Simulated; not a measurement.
System: 4H SiC. Method: G0W0@PBE (hard PAW, contour deformation).

The cell has the measured lattice parameters. Conventional cell: a = 3.0805 Å, b = 3.0805 Å, c = 10.0848 Å, α = 90.00°, β = 90.00°, γ = 120.00°.

The quasiparticle gap at Γ at a fixed k mesh 3×3×1:

```tsv
response cutoff	value (eV)
200 eV, 978 empty bands	6.130
250 eV, 1367 empty bands	6.150
300 eV, 1796 empty bands	6.163
400 eV, 2766 empty bands	6.175
```

Q: Taking the value to converge with the response cutoff E as E^(−3/2), extrapolate from the last two rows.

A: With y = y∞ + c/w and weights w = 5196 and 8000 for the last two rows, y∞ = (w2 y2 − w1 y1)/(w2 − w1) = (8000 × 6.175 − 5196 × 6.163)/2804 = 6.197 eV, which lies 0.022 beyond the last row. Successive pairs of rows give 6.200, 6.204, 6.197. The limit also hangs on the law assumed, so its last digits aren't firm.

The other settings are not extrapolated, so this is the limit in one setting alone.

The smallest gap on this mesh is 3.95 eV and indirect, from the valence-band top at Γ to the conduction band at (0, 1/3, 0). The mesh misses the M point, where 4H SiC has its conduction-band minimum, so this isn't the crystal's fundamental gap, which is smaller.
